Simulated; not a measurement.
**Volume per atom (Å³) in related cells**

A. MgH2 (rutile, P4₂/mnm)
B. Mg (hcp, P6₃/mmc)

Computed with an electronic-structure code (plane waves, PAW), its PAW set soft_1. Each column's cells are at rest at that level. No structure search was made; lower ones may exist.

| cell | PBE | r2SCAN (own geometry) |
|---|---|---|
| A | 10.24 | 10.06 |
| B | 22.97 | 22.63 |

With PBE the value of B exceeds that of A by 12.73 Å³. With r2SCAN (own geometry) the value of B exceeds that of A by 12.57 Å³.

The program is an electronic-structure code.
